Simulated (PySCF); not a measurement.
PySCF input file for BCl3, SMILES ClB(Cl)Cl, r2SCAN/def2-TZVPD. Geometry optimised at PBE0-D3(BJ)/def2-SVP. The isomer is the one that the SMILES or the coordinates give; other isomers of the formula were not compared.

```python
import numpy as np
from pyscf import gto, scf, dft, lo
from pyscf.data import radii
from pyscf.prop.polarizability import rks as pol

mol = gto.M(
    atom='''
    B     0.00000000   -0.00000000    0.00000000
    Cl    1.74172246   -0.00000000   -0.00000000
    Cl   -0.87086123   -1.50837590   -0.00000000
    Cl   -0.87086123    1.50837590   -0.00000000
    ''',
    basis='def2-TZVPD',
    charge=0,
    spin=0,
    symmetry=True,
    max_memory=1600,
    verbose=4,
)
mf = dft.RKS(mol, xc='r2scan').density_fit(auxbasis='def2-universal-jkfit')
mf.grids.level = 4
mf.conv_tol = 1e-10
mf.max_cycle = 100
mf.kernel()
mf.analyze()

# [left out here: the lines that compute and print the populations, bond orders and multipoles]
```

Program output:

```
PySCF version 2.14.0

[INPUT] verbose = 4
[INPUT] num. atoms = 4
[INPUT] num. electrons = 56
[INPUT] charge = 0
[INPUT] spin (= nelec alpha-beta = 2S) = 0
[INPUT] symmetry True subgroup None
[INPUT] Mole.unit = angstrom
[INPUT] Symbol           X                Y                Z      unit          X                Y                Z       unit  Magmom
[INPUT]  1 B      0.000000000000   0.000000000000   0.000000000000 AA    0.000000000000   0.000000000000   0.000000000000 Bohr   0.0
[INPUT]  2 Cl     1.741722460000   0.000000000000   0.000000000000 AA    3.291378434404   0.000000000000   0.000000000000 Bohr   0.0
[INPUT]  3 Cl    -0.870861230000  -1.508375900000   0.000000000000 AA   -1.645689217202  -2.850417343894   0.000000000000 Bohr   0.0
[INPUT]  4 Cl    -0.870861230000   1.508375900000   0.000000000000 AA   -1.645689217202   2.850417343894   0.000000000000 Bohr   0.0

nuclear repulsion = 229.55813122664
point group symmetry = D3h, use subgroup C2v
symmetry origin: [0. 0. 0.]
symmetry axis x: [0. 1. 0.]
symmetry axis y: [0. 0. 1.]
symmetry axis z: [1. 0. 0.]
num. orbitals of irrep A1 = 68
num. orbitals of irrep A2 = 23
num. orbitals of irrep B1 = 50
num. orbitals of irrep B2 = 34
number of shells = 61
number of NR pGTOs = 268
number of NR cGTOs = 175
basis = def2-TZVPD
ecp = {}


[settings echo left out]
init E= -1405.92196641732
HOMO (B1) = -0.331795775831822  LUMO (B2) = -0.103293164446479  gap/eV = 6.21787
cycle= 1 E= -1405.50555409894  delta_E= 0.416  |g|= 0.234  |ddm|= 1.76
HOMO (B1) = -0.274220789379562  LUMO (B2) = -0.0938248529665184  gap/eV = 4.90882
cycle= 2 E= -1405.49867545193  delta_E= 0.00688  |g|= 0.286  |ddm|= 0.482
HOMO (B1) = -0.29054297616667  LUMO (B2) = -0.0819680977385939  gap/eV = 5.67561
cycle= 3 E= -1405.51684796539  delta_E= -0.0182  |g|= 0.084  |ddm|= 0.251
HOMO (B1) = -0.297324168127904  LUMO (B2) = -0.0921098687317414  gap/eV = 5.58417
cycle= 4 E= -1405.51853904673  delta_E= -0.00169  |g|= 0.0245  |ddm|= 0.0651
[...]
MO #99 (A1 #41), energy= 1.12702153912077 occ= 0
MO #100 (B1 #28), energy= 1.1270235109944 occ= 0
MO #101 (A1 #42), energy= 1.20027420954302 occ= 0
MO #102 (B1 #29), energy= 1.20028075488131 occ= 0
MO #103 (A1 #43), energy= 1.357355968425 occ= 0
MO #104 (B1 #30), energy= 1.35735669262418 occ= 0
MO #105 (A1 #44), energy= 1.41702690103779 occ= 0
MO #106 (B2 #20), energy= 1.66012585270031 occ= 0
MO #107 (A2 #13), energy= 1.66012657108714 occ= 0
MO #108 (B1 #31), energy= 1.8071070902729 occ= 0
MO #109 (A1 #45), energy= 1.81698849273367 occ= 0
MO #110 (B1 #32), energy= 1.81698885621815 occ= 0
MO #111 (B2 #21), energy= 1.81819992870441 occ= 0
MO #112 (A1 #46), energy= 1.8575980871756 occ= 0
MO #113 (A2 #14), energy= 1.92747333021179 occ= 0
MO #114 (A2 #15), energy= 1.92920191700316 occ= 0
MO #115 (B2 #22), energy= 1.92920542395565 occ= 0
MO #116 (B2 #23), energy= 1.94814341541046 occ= 0
MO #117 (A2 #16), energy= 1.94814453185039 occ= 0
MO #118 (A1 #47), energy= 1.94895762989538 occ= 0
MO #119 (A1 #48), energy= 1.95693994106031 occ= 0
MO #120 (B1 #33), energy= 1.95694007696428 occ= 0
MO #121 (B2 #24), energy= 1.9820405989185 occ= 0
MO #122 (A2 #17), energy= 1.982043265703 occ= 0
MO #123 (B2 #25), energy= 1.98417373949232 occ= 0
MO #124 (A1 #49), energy= 1.98832723226472 occ= 0
MO #125 (B1 #34), energy= 1.9883282130437 occ= 0
MO #126 (A1 #50), energy= 2.0240960259196 occ= 0
MO #127 (B1 #35), energy= 2.0645509161483 occ= 0
MO #128 (B1 #36), energy= 2.07315758398916 occ= 0
MO #129 (A1 #51), energy= 2.07315816889848 occ= 0
MO #130 (A2 #18), energy= 2.0740266798441 occ= 0
MO #131 (B2 #26), energy= 2.08358535656775 occ= 0
MO #132 (A2 #19), energy= 2.0835867931533 occ= 0
MO #133 (B2 #27), energy= 2.10812423961814 occ= 0
MO #134 (B1 #37), energy= 2.11154369553064 occ= 0
MO #135 (B1 #38), energy= 2.11739783109187 occ= 0
MO #136 (A1 #52), energy= 2.11739978153727 occ= 0
MO #137 (B1 #39), energy= 2.14443056450656 occ= 0
MO #138 (A1 #53), energy= 2.14443364629022 occ= 0
MO #139 (A1 #54), energy= 2.22198094738667 occ= 0
MO #140 (B2 #28), energy= 2.39481243420163 occ= 0
MO #141 (B2 #29), energy= 2.43858749944093 occ= 0
MO #142 (A2 #20), energy= 2.43858865342118 occ= 0
MO #143 (A1 #55), energy= 2.46863613422468 occ= 0
MO #144 (B1 #40), energy= 2.46864168385253 occ= 0
MO #145 (B1 #41), energy= 2.47924031258763 occ= 0
MO #146 (A2 #21), energy= 2.48967431170434 occ= 0
MO #147 (B2 #30), energy= 2.4896759280026 occ= 0
MO #148 (B1 #42), energy= 2.5333491156658 occ= 0
MO #149 (A1 #56), energy= 2.53335526610506 occ= 0
MO #150 (A1 #57), energy= 2.58844281193496 occ= 0
MO #151 (B1 #43), energy= 2.66896892403739 occ= 0
MO #152 (A1 #58), energy= 2.66896933184078 occ= 0
MO #153 (B2 #31), energy= 2.93697876532188 occ= 0
MO #154 (A1 #59), energy= 2.98544250171933 occ= 0
MO #155 (B2 #32), energy= 3.03205089083949 occ= 0
MO #156 (A2 #22), energy= 3.03205278539247 occ= 0
MO #157 (B1 #44), energy= 3.04517696032195 occ= 0
MO #158 (A1 #60), energy= 3.0451904420057 occ= 0
MO #159 (A1 #61), energy= 3.49654451399286 occ= 0
MO #160 (B1 #45), energy= 3.53752957187791 occ= 0
MO #161 (B1 #46), energy= 3.57554771904356 occ= 0
MO #162 (A1 #62), energy= 3.57554961210368 occ= 0
MO #163 (B2 #33), energy= 10.8621726196671 occ= 0
MO #164 (B1 #47), energy= 10.8902684046529 occ= 0
MO #165 (A2 #23), energy= 10.8970931269418 occ= 0
MO #166 (B2 #34), energy= 10.8971092084787 occ= 0
MO #167 (A1 #63), energy= 10.9750115802379 occ= 0
MO #168 (B1 #48), energy= 10.9750236554584 occ= 0
MO #169 (A1 #64), energy= 11.3183223552005 occ= 0
MO #170 (B1 #49), energy= 11.362943306852 occ= 0
MO #171 (A1 #65), energy= 11.3629440561939 occ= 0
MO #172 (A1 #66), energy= 14.4766517172687 occ= 0
MO #173 (B1 #50), energy= 25.5187710615762 occ= 0
MO #174 (A1 #67), energy= 25.5187729225951 occ= 0
MO #175 (A1 #68), energy= 25.8371349403111 occ= 0
 ** Mulliken pop on meta-lowdin orthogonal AOs  **
 ** Mulliken pop  **
pop of  0 B 1s            1.99971
pop of  0 B 2s            0.78368
pop of  0 B 3s            0.01143
pop of  0 B 4s            0.00006
pop of  0 B 5s            0.00032
pop of  0 B 6s            0.00059
pop of  0 B 2px           0.76197
pop of  0 B 2py           0.76197
pop of  0 B 2pz           0.53567
pop of  0 B 3px           0.01054
pop of  0 B 3py           0.01054
pop of  0 B 3pz           0.00292
pop of  0 B 4px           0.00087
pop of  0 B 4py           0.00087
pop of  0 B 4pz           0.00109
pop of  0 B 3dxy          0.00417
pop of  0 B 3dyz          0.00374
pop of  0 B 3dz^2         0.00284
pop of  0 B 3dxz          0.00374
pop of  0 B 3dx2-y2       0.00417
pop of  0 B 4dxy          0.00087
pop of  0 B 4dyz          0.00008
pop of  0 B 4dz^2         0.00008
pop of  0 B 4dxz          0.00008
pop of  0 B 4dx2-y2       0.00087
pop of  0 B 5dxy          0.00080
pop of  0 B 5dyz          0.00035
pop of  0 B 5dz^2         0.00007
pop of  0 B 5dxz          0.00035
pop of  0 B 5dx2-y2       0.00080
pop of  0 B 4f-3          0.00020
pop of  0 B 4f-2          0.00006
pop of  0 B 4f-1          0.00127
pop of  0 B 4f+0          0.00155
pop of  0 B 4f+1          0.00127
pop of  0 B 4f+2          0.00006
pop of  0 B 4f+3          0.00272
pop of  1 Cl 1s           1.99999
pop of  1 Cl 2s           1.99978
pop of  1 Cl 3s           1.80806
pop of  1 Cl 4s           0.00406
pop of  1 Cl 5s           0.00065
pop of  1 Cl 6s           0.00032
pop of  1 Cl 2px          1.99992
pop of  1 Cl 2py          1.99994
pop of  1 Cl 2pz          1.99994
pop of  1 Cl 3px          1.44344
pop of  1 Cl 3py          1.92837
pop of  1 Cl 3pz          1.81014
pop of  1 Cl 4px          0.00435
pop of  1 Cl 4py          0.00427
pop of  1 Cl 4pz          0.00206
pop of  1 Cl 5px          0.00052
pop of  1 Cl 5py          0.00021
pop of  1 Cl 5pz          0.00028
pop of  1 Cl 6px          0.00025
pop of  1 Cl 6py          0.00009
pop of  1 Cl 6pz          0.00007
pop of  1 Cl 7px          0.00017
pop of  1 Cl 7py          0.00002
pop of  1 Cl 7pz          0.00003
pop of  1 Cl 3dxy         0.00236
pop of  1 Cl 3dyz         0.00021
pop of  1 Cl 3dz^2        0.00292
pop of  1 Cl 3dxz         0.00333
pop of  1 Cl 3dx2-y2      0.00918
pop of  1 Cl 4dxy         0.00126
pop of  1 Cl 4dyz         0.00007
pop of  1 Cl 4dz^2        0.00018
pop of  1 Cl 4dxz         0.00023
pop of  1 Cl 4dx2-y2      0.00028
pop of  1 Cl 5dxy         0.00043
pop of  1 Cl 5dyz         0.00002
pop of  1 Cl 5dz^2        0.00017
pop of  1 Cl 5dxz         0.00011
pop of  1 Cl 5dx2-y2      0.00021
pop of  1 Cl 4f-3         0.00022
pop of  1 Cl 4f-2         0.00002
pop of  1 Cl 4f-1         0.00001
pop of  1 Cl 4f+0         0.00008
pop of  1 Cl 4f+1         0.00025
pop of  1 Cl 4f+2         0.00018
pop of  1 Cl 4f+3         0.00055
pop of  2 Cl 1s           1.99999
pop of  2 Cl 2s           1.99978
pop of  2 Cl 3s           1.80805
pop of  2 Cl 4s           0.00406
pop of  2 Cl 5s           0.00065
pop of  2 Cl 6s           0.00032
pop of  2 Cl 2px          1.99994
pop of  2 Cl 2py          1.99993
pop of  2 Cl 2pz          1.99994
pop of  2 Cl 3px          1.80714
pop of  2 Cl 3py          1.56467
pop of  2 Cl 3pz          1.81014
pop of  2 Cl 4px          0.00429
pop of  2 Cl 4py          0.00433
pop of  2 Cl 4pz          0.00206
pop of  2 Cl 5px          0.00029
pop of  2 Cl 5py          0.00044
pop of  2 Cl 5pz          0.00028
pop of  2 Cl 6px          0.00013
pop of  2 Cl 6py          0.00021
pop of  2 Cl 6pz          0.00007
pop of  2 Cl 7px          0.00005
pop of  2 Cl 7py          0.00013
pop of  2 Cl 7pz          0.00003
pop of  2 Cl 3dxy         0.00748
pop of  2 Cl 3dyz         0.00255
pop of  2 Cl 3dz^2        0.00292
pop of  2 Cl 3dxz         0.00099
pop of  2 Cl 3dx2-y2      0.00407
pop of  2 Cl 4dxy         0.00052
pop of  2 Cl 4dyz         0.00019
pop of  2 Cl 4dz^2        0.00018
pop of  2 Cl 4dxz         0.00011
pop of  2 Cl 4dx2-y2      0.00101
pop of  2 Cl 5dxy         0.00027
pop of  2 Cl 5dyz         0.00009
pop of  2 Cl 5dz^2        0.00017
pop of  2 Cl 5dxz         0.00004
pop of  2 Cl 5dx2-y2      0.00038
pop of  2 Cl 4f-3         0.00022
pop of  2 Cl 4f-2         0.00014
pop of  2 Cl 4f-1         0.00019
pop of  2 Cl 4f+0         0.00008
pop of  2 Cl 4f+1         0.00007
pop of  2 Cl 4f+2         0.00006
pop of  2 Cl 4f+3         0.00055
pop of  3 Cl 1s           1.99999
pop of  3 Cl 2s           1.99978
pop of  3 Cl 3s           1.80805
pop of  3 Cl 4s           0.00406
pop of  3 Cl 5s           0.00065
pop of  3 Cl 6s           0.00032
pop of  3 Cl 2px          1.99994
pop of  3 Cl 2py          1.99993
pop of  3 Cl 2pz          1.99994
pop of  3 Cl 3px          1.80714
pop of  3 Cl 3py          1.56467
pop of  3 Cl 3pz          1.81014
pop of  3 Cl 4px          0.00429
pop of  3 Cl 4py          0.00433
pop of  3 Cl 4pz          0.00206
pop of  3 Cl 5px          0.00029
pop of  3 Cl 5py          0.00044
pop of  3 Cl 5pz          0.00028
pop of  3 Cl 6px          0.00013
pop of  3 Cl 6py          0.00021
pop of  3 Cl 6pz          0.00007
pop of  3 Cl 7px          0.00005
pop of  3 Cl 7py          0.00013
pop of  3 Cl 7pz          0.00003
pop of  3 Cl 3dxy         0.00748
pop of  3 Cl 3dyz         0.00255
pop of  3 Cl 3dz^2        0.00292
pop of  3 Cl 3dxz         0.00099
pop of  3 Cl 3dx2-y2      0.00407
pop of  3 Cl 4dxy         0.00052
pop of  3 Cl 4dyz         0.00019
pop of  3 Cl 4dz^2        0.00018
pop of  3 Cl 4dxz         0.00011
pop of  3 Cl 4dx2-y2      0.00101
pop of  3 Cl 5dxy         0.00027
pop of  3 Cl 5dyz         0.00009
pop of  3 Cl 5dz^2        0.00017
pop of  3 Cl 5dxz         0.00004
pop of  3 Cl 5dx2-y2      0.00038
pop of  3 Cl 4f-3         0.00022
pop of  3 Cl 4f-2         0.00014
pop of  3 Cl 4f-1         0.00019
pop of  3 Cl 4f+0         0.00008
pop of  3 Cl 4f+1         0.00007
pop of  3 Cl 4f+2         0.00006
pop of  3 Cl 4f+3         0.00055
 [note: PySCF takes these on meta-Lowdin orbitals]
 ** Mulliken atomic charges  **
charge of    0B =      0.08762
charge of    1Cl =     -0.02921
charge of    2Cl =     -0.02921
charge of    3Cl =     -0.02921
Dipole moment(X, Y, Z, Debye): -0.00002,  0.00000,  0.00000
Mulliken charges [ 0.7413 -0.2471 -0.2471 -0.2471] spin [0. 0. 0. 0.]
lowdin charges [-1.8549  0.6183  0.6183  0.6183] spin [0. 0. 0. 0.]
meta_lowdin charges [ 0.0876 -0.0292 -0.0292 -0.0292] spin [0. 0. 0. 0.]
IAO charges [ 0.0912 -0.0304 -0.0304 -0.0304] spin [0. 0. 0. 0.]
bond order B1-Cl2: Mayer 1.053, Wiberg (Lowdin) 2.353
bond order B1-Cl3: Mayer 1.053, Wiberg (Lowdin) 2.353
bond order Cl2-Cl3: Mayer 0.057, Wiberg (Lowdin) 0.393
bond order B1-Cl4: Mayer 1.053, Wiberg (Lowdin) 2.353
bond order Cl2-Cl4: Mayer 0.057, Wiberg (Lowdin) 0.393
bond order Cl3-Cl4: Mayer 0.057, Wiberg (Lowdin) 0.393
dipole / D [-0.  0.  0.] traceless quadrupole (Buckingham) / D A [[-0.4434 -0.      0.    ]
 [-0.     -0.4433 -0.    ]
 [ 0.     -0.      0.8868]]
ESP charges [ 0.1132 -0.037  -0.0381 -0.0381]
Isotropic polarizability 56.1540066439
Polarizability anisotropy 22.2079634645
```

The calculation finished and met its thresholds.

Cost: roughly 100 core-seconds.
